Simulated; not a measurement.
The input, for the program:

```yaml
crystal:
  periodic: [false, false, false]
  atoms:
    - {symbol: Ge, position_ang: [0.000000, -0.561222, 1.785854]}
    - {symbol: Na, position_ang: [0.000000, -0.483823, -3.477577]}
    - {symbol: H, position_ang: [0.000000, 1.045045, 1.691724]}
basis:
  gaussian: {orbitals: STO-3G, point_charges: [{charge: 1.00, position_ang: [4.866, 0.909, 0.430]}]}
magnetization: {spin_polarized: false}
hamiltonian: {xc: hf}
accuracy: high
output: {forces: true, orbitals: {seedname: orbitals}}
```

```sh
$ dft run in.yaml --threads 1 --pin off --events-out ev --progress --plain --max-ram 2393MiB
```

The program prints:

```
344 factors; integrals over basis functions are off by at most 8.1e-9 eV
mean field evaluation 1: about -60187.5619 eV, gradient 1.2e1 eV
mean field evaluation 2: about -60187.5884 eV, gradient 1.2e1 eV
mean field evaluation 4: about -60187.9588 eV, gradient 7.1e-1 eV
mean field evaluation 8: about -60187.9663 eV, gradient 8.2e-2 eV
mean field evaluation 16: about -60187.9727 eV, gradient 1.6e-1 eV
mean field evaluation 32: about -60187.9184 eV, gradient 2.4e0 eV
mean field evaluation 64: about -60187.9723 eV, gradient 1.1e-1 eV
mean field evaluation 96: about -60187.9707 eV, gradient 1.8e-1 eV
mean field evaluation 128: about -60187.9666 eV, gradient 8.1e-2 eV
mean field -60188.00515614 eV, -2211.8683925929 hartree, gradient 1.9e-8 eV, S^2 0.000000; 2 other end points of the search recorded, 0 dependent functions left out
the calculation of the forces begins
reference -60188.00515614 eV, -2211.8683925929 hartree; 22, 22 occupied and 6, 6 virtual orbitals, 344 factors
Total energy: -60188.00515614 eV, -2211.8683925929 hartree
Atom 0 at     0.000000    -0.561222     1.785854 Å, force     0.374609     1.974845    -0.749274 eV/Å
Atom 1 at     0.000000    -0.483823    -3.477577 Å, force    -0.224574    -0.075020     0.346270 eV/Å
Atom 2 at     0.000000     1.045045     1.691724 Å, force     0.056576    -1.852503     0.103612 eV/Å
Dipole moment:    -0.023428    -0.047518    -5.049355 e Å
```

Forces (eV/Å):
```
Ge   0.375  1.975 -0.749
Na  -0.225 -0.075  0.346
H    0.057 -1.853  0.104
```

Ran on 1 thread of INTEL XEON PLATINUM 8581C, shared host: 0.63 s wall, 0.17 GiB peak host memory.

Hardware: one thread of Intel Xeon Platinum 8581C. The machine was shared, and the program was a development build.
